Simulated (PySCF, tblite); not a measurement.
# C₃HN: protonation, NMR shifts, electronic excitations

Wanted: protonation, NMR shifts, electronic excitations for C₃HN (`C#CC#N`).

Computed with tblite 0.8.0 and PySCF 2.14.0 and routines of our own; the level stands in each step. Atoms count from 0.

### Step 1. The system as given

5 atoms, charge 0, multiplicity 1; geometry from: start built from the parent or by distance geometry.

### Step 2. Geometry optimisation with GFN2-xTB

What the job is given:

```
{"job": {"kind": "relax", "xc": "GFN2-xTB", "basis": "xTB"}, "charge": 0, "multiplicity": 1}
C     -1.288400    -0.173300     0.005600
C     -0.112200     0.005300    -0.001600
C      1.320600     0.164400     0.042500
N      2.451300     0.336800     0.045800
H     -2.354100    -0.327400     0.002300
```

The run is started by

```sh
> OMP_NUM_THREADS=1 python redox_run.py task.json out
```

This one command runs all jobs of the session in turn.

The program printed:

```text
step      E/eV     max force
  0    -264.53842    3.845
  1    -264.37517    6.632
  2    -264.64290    1.025
  3    -264.65461    1.393
  4    -264.67072    0.796
  5    -264.67449    0.124
  6    -264.67469    0.059
  7    -264.67485    0.053
  8    -264.67497    0.043
  9    -264.67500    0.015
 10    -264.67500    0.010
 11    -264.67501    0.018
 12    -264.67503    0.035
 13    -264.67506    0.045
 14    -264.67509    0.033
 15    -264.67510    0.010
 16    -264.67510    0.003
```

The steps of the relaxation: (the energy doesn't fall at every step)

| step | energy from step 0 (eV) | largest force (eV/Å) |
| --- | --- | --- |
| 0 | 0.0000 | 3.8452 |
| 1 | 0.1632 | 6.6316 |
| 2 | -0.1045 | 1.0250 |
| 3 | -0.1162 | 1.3929 |
| 4 | -0.1323 | 0.7961 |
| 5 | -0.1361 | 0.1238 |
| 6 | -0.1363 | 0.0585 |
| 7 | -0.1364 | 0.0528 |
| 8 | -0.1365 | 0.0426 |
| 9 | -0.1366 | 0.0149 |
| 10 | -0.1366 | 0.0100 |
| 11 | -0.1366 | 0.0178 |
| 12 | -0.1366 | 0.0353 |
| 13 | -0.1366 | 0.0450 |
| 14 | -0.1367 | 0.0326 |
| 15 | -0.1367 | 0.0102 |
| 16 | -0.1367 | 0.0028 |

Close pairs (by a distance rule), those that changed most:

| bond | before (Å) | after (Å) | change (Å) |
| --- | --- | --- | --- |
| C1–C2 | 1.442 | 1.365 | -0.077 |
| C0–H4 | 1.077 | 1.050 | -0.027 |
| C0–C1 | 1.190 | 1.204 | +0.014 |
| C2–N3 | 1.144 | 1.148 | +0.004 |

The end geometry stands in the next job.

### Step 3. Harmonic vibrations with GFN2-xTB

What the job is given:

```
{"job": {"kind": "ir", "xc": "GFN2-xTB", "basis": "xTB"}, "charge": 0, "multiplicity": 1}
C     -1.272807    -0.173006     0.005306
C     -0.079999    -0.010069     0.018183
C      1.272818     0.174017     0.032034
N      2.410288     0.328848     0.043671
H     -2.313055    -0.314085    -0.004704
```

The program printed:

```text
mode    cm-1     km/mol
  1     198.8      3.66
  2     198.9      3.66
  3     472.4      1.18
  4     472.4      1.18
  5     672.7     26.20
  6     672.8     26.19
  7     916.4      0.43
  8    2214.9      4.40
  9    2367.9    128.49
 10    3390.0     13.30
ZPE 69.247  H(298)-E 82.951  G(298)-E 7.342 kJ/mol  S 253.59 J/(mol K)
```

The strongest bands and the atoms that carry them (share of the mass-weighted mode):

| cm⁻¹ | km/mol | atoms |
| --- | --- | --- |
| 199 | 3.7 | C1 39 %, N3 20 %, C0 20 %, C2 14 % |
| 199 | 3.7 | C1 39 %, N3 20 %, C0 20 %, C2 14 % |
| 472 | 1.2 | C2 47 %, C1 30 % |
| 673 | 26.2 | H4 77 %, C0 11 % |
| 673 | 26.2 | H4 77 %, C0 11 % |
| 2215 | 4.4 | C1 52 %, C0 30 % |
| 2368 | 128.5 | C2 57 %, N3 33 % |
| 3390 | 13.3 | H4 86 %, C0 13 % |

### Step 4. Relaxing the molecule at PBE0-D3(BJ)/def2-SVP

What the job is given:

```
{"job": {"xc": "PBE0", "basis": "def2-SVP", "d3": "d3bj", "grid": 1, "kind": "geom"}, "charge": 0, "multiplicity": 1}
C     -1.272807    -0.173006     0.005306
C     -0.079999    -0.010069     0.018183
C      1.272818     0.174017     0.032034
N      2.410288     0.328848     0.043671
H     -2.313055    -0.314085    -0.004704
```

The program printed:

```text
step   0  E = -169.23908992  max force = 0.035055
step   1  E = -169.24035886  max force = 0.003509
step   2  E = -169.24036520  max force = 0.000107
optimisation converged
```

Wall time 2.8 s (1 thread of Arm Neoverse V1, shared host).

Along the way:

| step | energy from step 0 (eV) | largest force component (eV/Å) |
| --- | --- | --- |
| 0 | 0.0000 | 1.8026 |
| 1 | -0.0345 | 0.1804 |
| 2 | -0.0347 | 0.0055 |

Close pairs (by a distance rule), those that changed most:

| bond | before (Å) | after (Å) | change (Å) |
| --- | --- | --- | --- |
| C0–H4 | 1.050 | 1.076 | +0.026 |
| C2–N3 | 1.148 | 1.162 | +0.014 |
| C1–C2 | 1.365 | 1.377 | +0.012 |
| C0–C1 | 1.204 | 1.213 | +0.009 |

The end geometry stands in the next job.

| at the end point | value |
| --- | --- |
| point group (found at 0.08 Å tolerance) | Cinfv |
| rotational constants (GHz, main isotopes) | 4.527, 4.527 |
| dipole moment (D) | 3.77 |

### Step 5. Harmonic vibrations (C3HN): PBE0-D3(BJ)/def2-SVP

What the job is given:

```
{"job": {"xc": "PBE0", "basis": "def2-SVP", "d3": "d3bj", "grid": 2, "kind": "hessian"}, "charge": 0, "multiplicity": 1}
C     -1.280619    -0.171402     0.004178
C     -0.078770    -0.009947     0.017637
C      1.285904     0.173160     0.032848
N      2.437540     0.327860     0.045719
H     -2.346887    -0.314908    -0.007369
```

The program printed:

```text
coarse grid: 4944 points
cycle   1  E = -169.1790294903  dE =  5.269e-01  |g| = 3.787e-01  |ddm| = 3.088e+00
cycle   2  E = -169.0481545408  dE =  1.309e-01  |g| = 8.366e-01  |ddm| = 9.872e-01
cycle   3  E = -169.2145275350  dE = -1.664e-01  |g| = 8.313e-02  |ddm| = 6.297e-01
cycle   4  E = -169.2161352655  dE = -1.608e-03  |g| = 3.029e-02  |ddm| = 1.053e-01
cycle   5  E = -169.2163537963  dE = -2.185e-04  |g| = 1.448e-02  |ddm| = 3.966e-02
cycle   6  E = -169.2164085482  dE = -5.475e-05  |g| = 4.606e-03  |ddm| = 1.429e-02
cycle   7  E = -169.2164135662  dE = -5.018e-06  |g| = 4.632e-04  |ddm| = 4.206e-03
final grid: 49992 points
cycle   8  E = -169.2403773125  dE = -8.306e-06  |g| = 2.447e-03  |ddm| = 1.583e-02
cycle   9  E = -169.2403768840  dE =  4.285e-07  |g| = 2.940e-03  |ddm| = 7.022e-03
cycle  10  E = -169.2403784430  dE = -1.559e-06  |g| = 1.456e-03  |ddm| = 3.215e-03
cycle  11  E = -169.2403789807  dE = -5.377e-07  |g| = 1.188e-04  |ddm| = 1.252e-03
cycle  12  E = -169.2403789837  dE = -2.968e-09  |g| = 5.398e-05  |ddm| = 1.410e-04
cycle  13  E = -169.2403789841  dE = -4.402e-10  |g| = 3.076e-05  |ddm| = 5.877e-05
cycle  14  E = -169.2403789844  dE = -2.559e-10  |g| = 3.278e-06  |ddm| = 2.675e-05
cycle  15  E = -169.2403789844  dE = -2.359e-12  |g| = 2.195e-07  |ddm| = 3.494e-06
converged SCF energy = -169.2403789844

mode    cm-1
  1     249.1
  2     249.1
  3     583.3
  4     583.3
  5     721.8
  6     721.8
  7     922.5
  8    2200.3
  9    2425.1
 10    3480.7
ZPE 72.596  H(298)-E 85.401  G(298)-E 11.530 kJ/mol  S 247.76 J/(mol K)
```

Wall time 17 s (1 thread of Arm Neoverse V1, shared host); peak memory 0.83 GiB.

Zero-point energy 72.60 kJ/mol (xTB gave 69.25).

### Step 6. Single point (C3HN): wB97X-D3(BJ)/def2-TZVP

Geometry: PBE0-D3(BJ)/def2-SVP.

What the job is given:

```
{"job": {"kind": "sp", "xc": "wB97X", "basis": "def2-TZVP", "d3": "d3bj", "grid": 2}, "charge": 0, "multiplicity": 1}
C     -1.280619    -0.171402     0.004178
C     -0.078770    -0.009947     0.017637
C      1.285904     0.173160     0.032848
N      2.437540     0.327860     0.045719
H     -2.346887    -0.314908    -0.007369
```

The program printed:

```text
coarse grid: 4944 points
cycle   1  E = -169.6381031473  dE =  5.997e-01  |g| = 4.739e-01  |ddm| = 2.998e+00
cycle   2  E = -169.5938059729  dE =  4.430e-02  |g| = 7.184e-01  |ddm| = 1.597e+00
cycle   3  E = -169.6998106932  dE = -1.060e-01  |g| = 4.082e-02  |ddm| = 1.057e+00
cycle   4  E = -169.7001880701  dE = -3.774e-04  |g| = 2.896e-02  |ddm| = 1.081e-01
cycle   5  E = -169.7003658953  dE = -1.778e-04  |g| = 1.137e-02  |ddm| = 3.570e-02
cycle   6  E = -169.7003976392  dE = -3.174e-05  |g| = 2.733e-03  |ddm| = 2.534e-02
cycle   7  E = -169.7003998832  dE = -2.244e-06  |g| = 5.122e-04  |ddm| = 5.185e-03
final grid: 49992 points
cycle   8  E = -169.6894760212  dE = -1.868e-05  |g| = 1.338e-03  |ddm| = 9.950e-02
cycle   9  E = -169.6894762447  dE = -2.234e-07  |g| = 1.005e-03  |ddm| = 4.969e-03
cycle  10  E = -169.6894764489  dE = -2.042e-07  |g| = 3.993e-04  |ddm| = 1.792e-03
cycle  11  E = -169.6894764892  dE = -4.033e-08  |g| = 7.848e-05  |ddm| = 4.080e-04
cycle  12  E = -169.6894764904  dE = -1.132e-09  |g| = 3.843e-05  |ddm| = 1.967e-04
converged SCF energy = -169.6894764904
```

Wall time 2.2 s (1 thread of Arm Neoverse V1, shared host); peak memory 0.47 GiB.

### Step 7. Geometry optimisation with GFN2-xTB

This step treats C3H2N+, `C#CC#[NH+]`.

What the job is given:

```
{"job": {"kind": "relax", "xc": "GFN2-xTB", "basis": "xTB"}, "charge": 1, "multiplicity": 1}
C     -1.264400    -0.177500    -0.001100
C     -0.089500    -0.001300    -0.005400
C      1.303400     0.165500     0.036000
N      2.435000     0.342500     0.025100
H     -2.350100    -0.318700     0.004000
H      1.284700    -0.303900     0.971400
```

The program printed:

```text
step      E/eV     max force
  0    -262.45367    4.590
  1    -262.19609    7.895
  2    -262.69517    1.756
  3    -262.67082    3.099
  4    -262.72598    0.533
  5    -262.73781    0.515
  6    -262.79290    1.398
  7    -262.80699    0.614
  8    -262.82988    0.733
  9    -262.85215    1.390
 10    -262.93956    2.703
 11    -263.04167    3.737
 12    -263.14742    4.588
 13    -263.04724    3.144
 14    -262.95132    1.820
 15    -263.04689    2.802
 16    -263.13649    3.731
 17    -263.22013    4.878
 18    -263.22367    6.510
 19    -263.19855    7.082
 20    -263.21086    6.963
 21    -263.20154    7.160
 22    -263.23911    6.337
 23    -263.27746    5.627
 24    -263.42978    5.273
 25    -263.66304    5.697
 26    -263.98075    6.195
 27    -264.19837    5.816
 28    -264.63933    4.206
 29    -264.97368    2.506
 30    -265.22723    2.088
 31    -265.25115    6.048
 32    -265.49480    2.523
 33    -265.64691    0.834
 34    -265.74473    1.238
 35    -265.77578    0.838
 36    -265.81871    1.378
 37    -265.86180    1.009
 38    -265.91878    0.358
 39    -265.93096    0.970
 40    -265.93261    0.448
 41    -265.94100    0.201
 42    -265.94425    0.319
 43    -265.95422    0.817
 44    -265.95970    0.812
 45    -265.96510    0.450
 46    -265.96795    0.155
 47    -265.97041    0.301
 48    -265.97151    0.291
 49    -265.97191    0.197
 50    -265.97212    0.047
 51    -265.97224    0.056
 52    -265.97233    0.024
 53    -265.97238    0.017
 54    -265.97240    0.014
 55    -265.97241    0.018
 56    -265.97243    0.013
 57    -265.97243    0.012
 58    -265.97244    0.015
 59    -265.97245    0.019
 60    -265.97246    0.023
 61    -265.97247    0.018
 62    -265.97248    0.011
 63    -265.97249    0.011
 64    -265.97250    0.010
```

Step by step: (not every step is listed) (the energy doesn't fall at every step)

| step | energy from step 0 (eV) | largest force (eV/Å) |
| --- | --- | --- |
| 0 | 0.0000 | 4.5898 |
| 1 | 0.2576 | 7.8952 |
| 2 | -0.2415 | 1.7563 |
| 3 | -0.2172 | 3.0995 |
| 4 | -0.2723 | 0.5325 |
| 5 | -0.2841 | 0.5148 |
| 6 | -0.3392 | 1.3981 |
| 7 | -0.3533 | 0.6145 |
| 8 | -0.3762 | 0.7332 |
| 13 | -0.5936 | 3.1444 |
| 18 | -0.7700 | 6.5104 |
| 23 | -0.8238 | 5.6275 |
| 28 | -2.1857 | 4.2055 |
| 33 | -3.1932 | 0.8345 |
| 38 | -3.4651 | 0.3577 |
| 43 | -3.5006 | 0.8168 |
| 48 | -3.5178 | 0.2906 |
| 53 | -3.5187 | 0.0168 |
| 58 | -3.5188 | 0.0153 |
| 59 | -3.5188 | 0.0191 |
| 60 | -3.5188 | 0.0229 |
| 61 | -3.5188 | 0.0181 |
| 62 | -3.5188 | 0.0114 |
| 63 | -3.5188 | 0.0110 |
| 64 | -3.5188 | 0.0097 |

Close pairs (by a distance rule), those that changed most:

| bond | before (Å) | after (Å) | change (Å) |
| --- | --- | --- | --- |
| C2–H5 | 1.047 | 2.154 | +1.107 |
| N3–H5 | 1.624 | 1.003 | -0.620 |
| C1–C2 | 1.403 | 1.338 | -0.066 |
| C0–H4 | 1.095 | 1.061 | -0.034 |
| C0–C1 | 1.188 | 1.213 | +0.024 |
| C2–N3 | 1.145 | 1.151 | +0.005 |

The final coordinates are the input of the step that follows.

### Step 8. Vibrational analysis with GFN2-xTB

What the job is given:

```
{"job": {"kind": "ir", "xc": "GFN2-xTB", "basis": "xTB"}, "charge": 1, "multiplicity": 1}
C     -1.614462    -0.181040    -0.039187
C     -0.413011    -0.092608     0.098344
C      0.912343     0.001969     0.251371
N      2.052819     0.082134     0.382096
H     -2.665479    -0.257576    -0.160647
H      3.046931     0.153646     0.498111
```

The program printed:

```text
mode    cm-1     km/mol
  1     211.7      4.10
  2     211.8      4.09
  3     403.7    113.88
  4     403.8    113.83
  5     531.1     77.81
  6     531.2     77.88
  7     707.4     23.07
  8     707.4     23.08
  9     957.5      8.30
 10    2165.3    135.93
 11    2372.5    398.87
 12    3268.8    202.92
 13    3488.5    824.49
ZPE 95.466  H(298)-E 110.349  G(298)-E 32.927 kJ/mol  S 259.67 J/(mol K)
```

The strongest bands and the atoms that carry them (share of the mass-weighted mode):

| cm⁻¹ | km/mol | atoms |
| --- | --- | --- |
| 404 | 113.9 | H5 34 %, C2 28 %, C1 19 %, N3 16 % |
| 404 | 113.8 | H5 34 %, C2 28 %, C1 20 %, N3 16 % |
| 531 | 77.8 | H5 52 %, C1 22 %, C2 18 % |
| 531 | 77.9 | H5 52 %, C1 22 %, C2 18 % |
| 2165 | 135.9 | C1 50 %, C0 28 % |
| 2372 | 398.9 | C2 59 %, N3 23 %, C1 11 % |
| 3269 | 202.9 | H4 85 %, C0 13 % |
| 3488 | 824.5 | H5 89 %, N3 11 % |

### Step 9. Relaxing the molecule at PBE0-D3(BJ)/def2-SVP

This step treats C₃H₂N+, `C#CC#[NH+]`.

The job, as its differences from that of step 8:

```diff
@@ -1,2 +1,2 @@
-{"job": {"kind": "ir", "xc": "GFN2-xTB", "basis": "xTB"}, "charge": 1, "multiplicity": 1}
+{"job": {"xc": "PBE0", "basis": "def2-SVP", "d3": "d3bj", "grid": 1, "kind": "geom"}, "charge": 1, "multiplicity": 1}
 C     -1.614462    -0.181040    -0.039187
```

The program printed:

```text
step   0  E = -169.54273298  max force = 0.019063
step   1  E = -169.54362281  max force = 0.004227
step   2  E = -169.54363674  max force = 0.000149
optimisation converged
```

Wall time 3.1 s (1 thread of Arm Neoverse V1, shared host).

Relaxation path:

| step | energy from step 0 (eV) | largest force component (eV/Å) |
| --- | --- | --- |
| 0 | 0.0000 | 0.9803 |
| 1 | -0.0242 | 0.2174 |
| 2 | -0.0246 | 0.0077 |

Close pairs (by a distance rule), those that changed most:

| bond | before (Å) | after (Å) | change (Å) |
| --- | --- | --- | --- |
| C0–H4 | 1.061 | 1.085 | +0.024 |
| C1–C2 | 1.338 | 1.353 | +0.016 |
| N3–H5 | 1.003 | 1.017 | +0.014 |
| C0–C1 | 1.213 | 1.217 | +0.004 |
| C2–N3 | 1.151 | 1.152 | +0.002 |

The final coordinates are the input of the step that follows.

| at the end point | value |
| --- | --- |
| point group (found at 0.08 Å tolerance) | Cinfv |
| rotational constants (GHz, main isotopes) | 4.289, 4.289 |

### Step 10. Harmonic vibrations (C3H2N+): PBE0-D3(BJ)/def2-SVP

What the job is given:

```
{"job": {"xc": "PBE0", "basis": "def2-SVP", "d3": "d3bj", "grid": 2, "kind": "hessian"}, "charge": 1, "multiplicity": 1}
C     -1.623585    -0.187319    -0.040352
C     -0.418073    -0.096434     0.098291
C      0.922736     0.004477     0.252950
N      2.064584     0.089637     0.383713
H     -2.698557    -0.267975    -0.164299
H      3.072201     0.164460     0.500272
```

The program printed:

```text
coarse grid: 5560 points
cycle   1  E = -169.4954349027  dE =  9.441e-01  |g| = 2.967e-01  |ddm| = 3.213e+00
cycle   2  E = -169.4672330972  dE =  2.820e-02  |g| = 4.303e-01  |ddm| = 6.825e-01
cycle   3  E = -169.5126068130  dE = -4.537e-02  |g| = 1.707e-01  |ddm| = 4.399e-01
cycle   4  E = -169.5199662752  dE = -7.359e-03  |g| = 5.186e-02  |ddm| = 1.847e-01
cycle   5  E = -169.5205532383  dE = -5.870e-04  |g| = 1.505e-02  |ddm| = 4.497e-02
cycle   6  E = -169.5205908686  dE = -3.763e-05  |g| = 7.892e-03  |ddm| = 1.525e-02
cycle   7  E = -169.5206057096  dE = -1.484e-05  |g| = 4.538e-04  |ddm| = 6.453e-03
cycle   8  E = -169.5206057686  dE = -5.891e-08  |g| = 8.846e-05  |ddm| = 6.259e-04
final grid: 55360 points
cycle   9  E = -169.5436383559  dE = -1.135e-05  |g| = 2.578e-03  |ddm| = 1.829e-02
cycle  10  E = -169.5436391508  dE = -7.949e-07  |g| = 2.079e-03  |ddm| = 7.315e-03
cycle  11  E = -169.5436399167  dE = -7.658e-07  |g| = 1.052e-03  |ddm| = 3.056e-03
cycle  12  E = -169.5436401879  dE = -2.712e-07  |g| = 1.099e-04  |ddm| = 7.837e-04
cycle  13  E = -169.5436401894  dE = -1.521e-09  |g| = 7.801e-05  |ddm| = 1.333e-04
cycle  14  E = -169.5436401908  dE = -1.435e-09  |g| = 1.747e-05  |ddm| = 6.865e-05
cycle  15  E = -169.5436401909  dE = -8.595e-11  |g| = 5.488e-06  |ddm| = 1.875e-05
converged SCF energy = -169.5436401909

mode    cm-1
  1     222.0
  2     222.0
  3     571.5
  4     571.5
  5     598.9
  6     598.9
  7     804.9
  8     804.9
  9     954.7
 10    2193.5
 11    2451.8
 12    3406.4
 13    3691.5
ZPE 102.236  H(298)-E 115.969  G(298)-E 40.411 kJ/mol  S 253.42 J/(mol K)
```

Run time: 23 s. Hardware: 1 thread of Arm Neoverse V1, shared host; peak memory 0.9 GiB.

Zero-point energy 102.24 kJ/mol (xTB gave 95.47).

### Step 11. Single point (C3H2N+): wB97X-D3(BJ)/def2-TZVP

Geometry: PBE0-D3(BJ)/def2-SVP.

What the job is given:

```
{"job": {"kind": "sp", "xc": "wB97X", "basis": "def2-TZVP", "d3": "d3bj", "grid": 2}, "charge": 1, "multiplicity": 1}
C     -1.623585    -0.187319    -0.040352
C     -0.418073    -0.096434     0.098291
C      0.922736     0.004477     0.252950
N      2.064584     0.089637     0.383713
H     -2.698557    -0.267975    -0.164299
H      3.072201     0.164460     0.500272
```

The program printed:

```text
coarse grid: 5560 points
cycle   1  E = -169.9537030332  dE =  1.061e+00  |g| = 3.880e-01  |ddm| = 3.724e+00
cycle   2  E = -169.9791983198  dE = -2.550e-02  |g| = 3.081e-01  |ddm| = 7.287e-01
cycle   3  E = -169.9970323020  dE = -1.783e-02  |g| = 1.169e-01  |ddm| = 2.305e-01
cycle   4  E = -169.9998374497  dE = -2.805e-03  |g| = 3.012e-02  |ddm| = 1.105e-01
cycle   5  E = -170.0000240101  dE = -1.866e-04  |g| = 5.658e-03  |ddm| = 4.699e-02
cycle   6  E = -170.0000323597  dE = -8.350e-06  |g| = 2.071e-03  |ddm| = 1.783e-02
final grid: 55360 points
cycle   7  E = -169.9883132063  dE = -2.098e-05  |g| = 3.163e-03  |ddm| = 1.104e-01
cycle   8  E = -169.9883119078  dE =  1.298e-06  |g| = 4.018e-03  |ddm| = 7.357e-03
cycle   9  E = -169.9883153769  dE = -3.469e-06  |g| = 2.440e-04  |ddm| = 2.075e-03
cycle  10  E = -169.9883153854  dE = -8.539e-09  |g| = 1.226e-04  |ddm| = 3.857e-04
cycle  11  E = -169.9883153884  dE = -3.017e-09  |g| = 5.144e-05  |ddm| = 1.270e-04
converged SCF energy = -169.9883153884
```

Wall time 2.4 s (1 thread of Arm Neoverse V1, shared host); peak memory 0.51 GiB.

### Step 12. Single point (C₃HN): wB97X-D3(BJ)/def2-TZVP in ethanol

Geometry: PBE0-D3(BJ)/def2-SVP.

What the job is given:

```
{"job": {"kind": "sp", "xc": "wB97X", "basis": "def2-TZVP", "d3": "d3bj", "grid": 2, "solvent": "ethanol"}, "charge": 0, "multiplicity": 1}
C     -1.280619    -0.171402     0.004178
C     -0.078770    -0.009947     0.017637
C      1.285904     0.173160     0.032848
N      2.437540     0.327860     0.045719
H     -2.346887    -0.314908    -0.007369
```

The program printed:

```text
final grid: 49992 points
cycle   1  E = -169.6966587350  dE = -1.014e-03  |g| = 4.495e-02  |ddm| = 2.434e-01
cycle   2  E = -169.6965726322  dE =  8.610e-05  |g| = 5.110e-02  |ddm| = 1.440e-01
cycle   3  E = -169.6971190773  dE = -5.464e-04  |g| = 6.705e-03  |ddm| = 5.477e-02
cycle   4  E = -169.6971311755  dE = -1.210e-05  |g| = 4.452e-03  |ddm| = 3.155e-02
cycle   5  E = -169.6971364985  dE = -5.323e-06  |g| = 2.329e-04  |ddm| = 1.749e-02
cycle   6  E = -169.6971365291  dE = -3.052e-08  |g| = 7.448e-05  |ddm| = 4.985e-03
cycle   7  E = -169.6971365312  dE = -2.107e-09  |g| = 2.235e-05  |ddm| = 9.925e-04
converged SCF energy = -169.6971365312
```

It took 2.1 s on 1 thread of Arm Neoverse V1, shared host; peak memory 0.49 GiB.

### Step 13. Single point (C3H2N+): wB97X-D3(BJ)/def2-TZVP in ethanol

Geometry: PBE0-D3(BJ)/def2-SVP.

What the job is given:

```
{"job": {"kind": "sp", "xc": "wB97X", "basis": "def2-TZVP", "d3": "d3bj", "grid": 2, "solvent": "ethanol"}, "charge": 1, "multiplicity": 1}
C     -1.623585    -0.187319    -0.040352
C     -0.418073    -0.096434     0.098291
C      0.922736     0.004477     0.252950
N      2.064584     0.089637     0.383713
H     -2.698557    -0.267975    -0.164299
H      3.072201     0.164460     0.500272
```

The program printed:

```text
final grid: 55360 points
cycle   1  E = -170.0853307208  dE = -5.637e-04  |g| = 2.857e-02  |ddm| = 2.241e-01
cycle   2  E = -170.0853277238  dE =  2.997e-06  |g| = 3.018e-02  |ddm| = 6.027e-02
cycle   3  E = -170.0855227416  dE = -1.950e-04  |g| = 4.015e-03  |ddm| = 1.778e-02
cycle   4  E = -170.0855271782  dE = -4.437e-06  |g| = 2.183e-03  |ddm| = 7.119e-03
cycle   5  E = -170.0855284337  dE = -1.256e-06  |g| = 5.248e-04  |ddm| = 2.754e-03
cycle   6  E = -170.0855285092  dE = -7.548e-08  |g| = 1.222e-04  |ddm| = 7.001e-04
cycle   7  E = -170.0855285141  dE = -4.859e-09  |g| = 3.484e-05  |ddm| = 3.260e-04
converged SCF energy = -170.0855285141
```

It took 2.4 s on 1 thread of Arm Neoverse V1, shared host; peak memory 0.53 GiB.

### Step 14. Protonation: wB97X-D3(BJ)/def2-TZVP

This step combines the energies above: geometries from PBE0-D3(BJ)/def2-SVP, zero-point and thermal terms from PBE0-D3(BJ)/def2-SVP.

What the job is given:

```
{"job": {"kind": "pa", "geom": {"xc": "PBE0", "basis": "def2-SVP", "d3": "d3bj", "grid": 1}, "hess": 1, "level": {"xc": "wB97X", "basis": "def2-TZVP", "d3": "d3bj", "solvents": ["ethanol"]}}, "charge": 0, "multiplicity": 1}
C     -1.280619    -0.171402     0.004178
C     -0.078770    -0.009947     0.017637
C      1.285904     0.173160     0.032848
N      2.437540     0.327860     0.045719
H     -2.346887    -0.314908    -0.007369
```

Output (the driver's rows laid out field by field):

```text
protonation site by site, wB97X-D3(BJ)/def2-TZVP // PBE0-D3(BJ)/def2-SVP

row 1
  formula                 C3H2N
  charge                  1
  multiplicity            1
  smiles                  C#CC#[NH+]
  kept                    yes
  pieces                  1
  point_group             Cinfv
  atom                    3
  element                 N
  electronic              784.6
  enthalpy                760.23
  free_energy             729.43
  solution                ethanol 964.55
  share_gas               1.0
  share_solution          ethanol 1.0
```

On 1 thread of Arm Neoverse V1, shared host: peak memory 0.53 GiB.

Energy given off on adding a proton (kJ/mol, gas phase, 298 K for the thermal columns):

| site | product | electronic | enthalpy | free energy |
| --- | --- | --- | --- | --- |
| N3 | C#CC#[NH+] | 784.6 | 760.2 | 729.4 |

Free energies in a continuum (kJ/mol, same sign; the bare proton is left unsolvated, so these are no solution acidities or basicities): ethanol: N3 964.5.

(Continued in part 2 of 2.)
